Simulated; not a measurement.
## How the polycrystal shear modulus of rock-salt TiN moves with the method

No measured value is used here.

| level (code) | value (GPa) | cell (Å³/atom) |
|---|---|---|
| LDA | (withheld) | 9.08 |
| PBE | (withheld) | 9.58 |
| PBEsol | 203 | 9.29 |
| PBE-D3(BJ) | 203 | 9.30 |
| r²SCAN | 203 | 9.48 |
| HSE06 | 206 | 9.31 |

Question: What belongs in the gaps?

Answer: 
- LDA, value (GPa): 215
- PBE, value (GPa): 188

The crystal itself was run without spin with LDA, PBE, PBEsol, PBE-D3(BJ), r²SCAN, HSE06; a magnetic state was not tried in these runs. PBE-D3(BJ): the dispersion coefficients are held fixed in the derivatives. HSE06: hybrids on metals are sensitive to the k mesh. HSE06: the run warned that the count of filled bands differs between k points. Each level is taken at its own relaxed cell. Cutoffs and k meshes differ between the levels. The program's density-functional and Hartree–Fock values are scalar-relativistic unless marked +SOC, with PAW data made under PBE.
